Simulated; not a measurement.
A nudged elastic band was laid between two geometries of AlH3O (5 atoms, charge 0, multiplicity 1).

Theory: RKS PBE-D4/def2-SVPD.

| Property | Result |
| --- | --- |
| movable images | 7 |
| climbing image | yes |
| spring | 5.0 eV/Å² |
| optimiser | quadratic models (default) |
| start path | through a guess of the saddle point |
| force threshold | 0.03 eV/Å |
| iteration limit | 60 |
| end points | relaxed |

Initial state:

```xyz
5
Properties=species:S:1:pos:R:3
Al 0.477 -0.004 0.041
O 0.743 -0.155 1.751
H 0.020 -0.245 2.391
H 1.797 0.132 -0.830
H -1.011 -0.009 -0.535
```

Final state:

```xyz
5
Properties=species:S:1:pos:R:3
Al -0.056 0.073 -0.988
O 0.991 -0.075 0.921
H 0.532 -0.160 1.776
H 1.951 -0.039 1.069
H -1.392 -0.081 0.039
```

(1) Which bonds break or form, and what moves?

(2) What energy profile does the band end with?

(3) What is the geometry of the highest image?

Answers

(1) Bonds broken: Al1–H4. Bonds formed: O2–H4.

(2) It converged. The highest image is number 5 of 0 to 8, 270.2 kJ/mol above the first end and 84.3 kJ/mol above the last; the last end lies 185.9 kJ/mol above the first. The profile has 2 maxima (images 1, 5) with wells between them (image 2): this band takes more than one step, which may be the mechanism or a detour left from its start path. Neighbouring images differ by up to 1.3 eV, so the band resolves the path poorly. A vibrational analysis at the climbing image gives one clearly imaginary mode, 1333i cm⁻¹: a first-order saddle point. The orbitals stay closed-shell, which can raise the energy where a bond breaks towards radicals; this wasn't checked here.

```csv
image,path coordinate (Å),energy (kJ/mol),Al1–H4 (Å),O2–H4 (Å)
0,0.00,0.0,1.59,2.80
1,0.62,14.1,1.59,2.82
2,1.23,2.1,1.60,2.95
3,1.85,23.9,1.59,2.62
4,2.47,142.3,1.59,1.98
5,3.08,270.2,1.75,1.32
6,3.55,210.1,2.16,1.00
7,4.03,190.1,2.63,0.97
8,4.50,185.9,2.88,0.97
```

(3) 
```xyz
5
Properties=species:S:1:pos:R:3
Al 0.205 0.101 -0.480
O 0.858 0.168 1.333
H 0.692 -0.382 2.131
H 1.696 -0.184 0.382
H -1.425 0.015 -0.548
```

The run took 71 s on 2 threads of Arm Neoverse V1, with other jobs on the host, peak memory 0.14 GiB.
